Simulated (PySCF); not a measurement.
Breaking a bond: SMILES C[SiH3] (CH6Si), singlet. The Si2–H8 bond (Si2 also carries C, H, H; H8 carries nothing else) is varied alone, starting from the PBE0/def2-TZVP optimised geometry.

Computed with: UHF/cc-pVDZ (PySCF); RHF/cc-pVDZ (PySCF); UKS-B3LYP = unrestricted B3LYP/cc-pVDZ in PySCF; RKS-B3LYP = PySCF 2.14.0 with restricted B3LYP/cc-pVDZ; UKS-wB97X-V = unrestricted wB97X-V/cc-pVDZ (PySCF 2.14.0); RKS-wB97X-V = restricted wB97X-V/cc-pVDZ in PySCF 2.14.0.

Scanned distances (Å): 1.11, 1.19, 1.26, 1.34, 1.40, 1.44, 1.49, 1.55, 1.59, 1.63, 1.73, 1.83, 2.01, 2.23, 2.49, 2.70, 2.97, 3.31, 3.61, 4.04, 4.42, 5.20.

Q: Where does the unrestricted solution first break spin symmetry (<S²> of 0.01 or more)?

A: UHF: between 2.01 and 2.23 Å; UKS-B3LYP: between 2.49 and 2.70 Å; UKS-wB97X-V: between 2.49 and 2.70 Å.

| R / Å | <S²> UHF | E(RHF) − E(UHF) / eV | <S²> UKS-B3LYP | E(RKS-B3LYP) − E(UKS-B3LYP) / eV | <S²> UKS-wB97X-V | E(RKS-wB97X-V) − E(UKS-wB97X-V) / eV |
|---|---|---|---|---|---|---|
| 1.11 | 0.00 | 0.000 | 0.00 | 0.000 | 0.00 | 0.000 |
| 1.19 | 0.00 | 0.000 | 0.00 | 0.000 | 0.00 | 0.000 |
| 1.26 | 0.00 | 0.000 | 0.00 | 0.000 | 0.00 | 0.000 |
| 1.34 | 0.00 | 0.000 | 0.00 | 0.000 | 0.00 | 0.000 |
| 1.40 | 0.00 | 0.000 | 0.00 | 0.000 | 0.00 | 0.000 |
| 1.44 | 0.00 | 0.000 | 0.00 | 0.000 | 0.00 | 0.000 |
| 1.49 | 0.00 | 0.000 | 0.00 | 0.000 | 0.00 | 0.000 |
| 1.55 | 0.00 | 0.000 | 0.00 | 0.000 | 0.00 | 0.000 |
| 1.59 | 0.00 | 0.000 | 0.00 | 0.000 | 0.00 | 0.000 |
| 1.63 | 0.00 | 0.000 | 0.00 | 0.000 | 0.00 | 0.000 |
| 1.73 | 0.00 | 0.000 | 0.00 | 0.000 | 0.00 | 0.000 |
| 1.83 | 0.00 | 0.000 | 0.00 | 0.000 | 0.00 | 0.000 |
| 2.01 | 0.00 | 0.000 | 0.00 | 0.000 | 0.00 | 0.000 |
| 2.23 | 0.13 | 0.012 | 0.00 | 0.000 | 0.00 | 0.000 |
| 2.49 | 0.55 | 0.337 | 0.00 | 0.000 | 0.00 | 0.000 |
| 2.70 | 0.74 | 0.764 | 0.22 | 0.027 | 0.36 | 0.082 |
| 2.97 | 0.87 | 1.369 | 0.55 | 0.206 | 0.69 | 0.405 |
| 3.31 | 0.95 | 2.100 | 0.79 | 0.523 | 0.88 | 0.931 |
| 3.61 | 0.98 | 2.670 | 0.90 | 0.802 | 0.95 | 1.395 |
| 4.04 | 1.00 | 3.351 | 0.97 | 1.142 | 0.99 | 1.980 |
| 4.42 | 1.00 | 3.827 | 0.99 | 1.372 | 1.00 | 2.399 |
| 5.20 | 1.00 | 4.495 | 1.00 | 1.664 | 1.00 | 2.992 |
